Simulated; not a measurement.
Reaction (formal exchange of groups at a C–O bond): `COCC(=N)O` + `CCC(C)O` → `CCCC(C)O` + `N=C(O)CO`

Gas-phase electronic energies from the program, PBE0-D4/def2-TZVP geometries. CBS: MP2 limit from def2 TZ/QZ plus the TZ coupled-cluster correction, frozen cores. DFT in def2-TZVPP. B3LYP here is the variant with VWN-RPA as its local correlation; programs differ in this. One conformer a species, not always the lowest.

`COCC(=N)O`:

```xyz
13

C    -0.960    0.125   -1.566
O    -1.273   -0.219   -0.236
C    -0.210   -0.819    0.437
C     0.767    0.187    0.995
N     0.617    1.433    1.092
O     1.885   -0.418    1.429
H    -1.844    0.600   -1.992
H    -0.717   -0.769   -2.155
H    -0.117    0.824   -1.621
H     0.335   -1.527   -0.202
H    -0.624   -1.390    1.274
H    -0.298    1.698    0.734
H     2.440    0.276    1.811
```

`CCC(C)O`:

Cartesian coordinates in Å:
```
C -0.610 -0.932 1.572
C -0.758 -0.288 0.204
C 0.562 0.161 -0.406
C 0.376 0.786 -1.768
O 1.212 1.132 0.399
H -1.570 -1.295 1.945
H 0.074 -1.785 1.537
H -0.232 -0.224 2.315
H -1.421 0.582 0.268
H -1.229 -0.997 -0.486
H 1.214 -0.723 -0.506
H -0.263 1.669 -1.692
H -0.089 0.079 -2.458
H 1.338 1.095 -2.181
H 1.395 0.741 1.257
```

`CCCC(C)O`:

Z-matrix (Å, degrees):
```
C
C 1 1.519
H 1 1.094 2 111.1
H 1 1.094 2 111.1 3 119.6
H 1 1.092 2 111.6 3 -120.2
C 2 1.520 1 112.6 3 -60.1
H 2 1.095 1 109.3 3 177.7
H 2 1.097 1 109.6 3 61.8
C 6 1.521 2 114.7 1 174.8
H 6 1.096 2 110.2 1 -62.5
H 6 1.099 2 108.6 1 53.6
C 9 1.511 6 113.4 2 64.5
O 9 1.420 6 110.8 2 -176.1
H 9 1.102 6 108.3 2 -56.1
H 12 1.091 9 110.0 6 176.3
H 12 1.093 9 110.2 6 57.0
H 12 1.091 9 111.3 6 -63.7
H 13 0.961 9 108.3 6 51.9
```

`N=C(O)CO`:

```xyz
10

N    -1.409   -0.546    0.957
C    -0.586   -0.004    0.171
O    -1.021    0.823   -0.798
C     0.917   -0.090    0.162
O     1.464   -0.171   -1.126
H    -0.943   -1.155    1.621
H    -1.986    0.841   -0.736
H     1.227   -0.983    0.706
H     1.299    0.785    0.710
H     1.038    0.502   -1.667
```

```tsv
level	ΔE (kcal/mol)	difference from CCSD(T)/CBS
PBE-D4	-6.9	1.1
r2SCAN-D4	-6.6	1.4
PBE0-D4	-7.5	0.5
B3LYP-D4	-6.2	1.8
ωB97X-V	-6.7	1.3
ωB97M-V	-7.2	0.8
B2PLYP	-6.8	1.2
PBE	-7.0	1.0
r2SCAN	-6.6	1.4
PBE0	-7.5	0.5
B3LYP	-6.3	1.7
HF/def2-TZVPP	-6.1	1.9
MP2/def2-TZVPP	-8.2	-0.2
SCS-MP2/def2-TZVPP	-7.5	0.5
CCSD/def2-TZVPP	-7.5	0.5
CCSD(T)/def2-TZVPP	-7.4	0.6
HF/def2-QZVPP	-6.2	1.8
MP2/def2-QZVPP	-8.6	-0.6
SCS-MP2/def2-QZVPP	-7.9	0.1
HF/CBS(def2)	-6.2	1.8
MP2/CBS(def2)	-8.8	-0.8
CCSD/CBS(def2)	-8.1	-0.1
CCSD(T)/CBS	-8.0	0
```

Largest T1 diagnostic among the species: 0.013.

In def2-TZVPP, CCSD(T) changes the Hartree–Fock value by −1.3 kcal/mol (the triples alone add +0.1 kcal/mol) and MP2 changes it by −2.1 kcal/mol.

CCSD(T)/CBS has its own doubt, a few kJ/mol and more with outer-core shells, so smaller differences from it don't rank the levels.

Wall-clock times of runs on species here (10 to 18 atoms): PBE-D4/def2-TZVPP single point (4 runs), 1.8 to 2.8 s each on 2 to 4 threads, plus one NVIDIA H100 GPU for one of the runs; B3LYP-D4/def2-TZVPP single point (4 runs), 2.9 to 5.5 s each on 2 to 4 threads, plus one NVIDIA H100 GPU for one of the runs; wB97X-V/def2-TZVPP single point (4 runs), 4.2 to 8.5 s each on 2 to 4 threads, plus one NVIDIA H100 GPU for one of the runs; wB97M-V/def2-TZVPP single point (4 runs), 4.8 to 13 s each on 2 to 4 threads, plus one NVIDIA H100 GPU for one of the runs; PBE0-D4/def2-TZVP relaxation (4 runs), 11 to 42 s each on 2 to 4 threads, plus one NVIDIA H100 GPU for one of the runs; PBE0-D4/def2-TZVP vibrational analysis (2 runs), 2.1 to 4 min each on 4 threads. They ran on various AMD EPYC, Arm Neoverse and Intel Xeon processors (where recorded). Some hosts and some GPUs were shared, and the program was a development build.
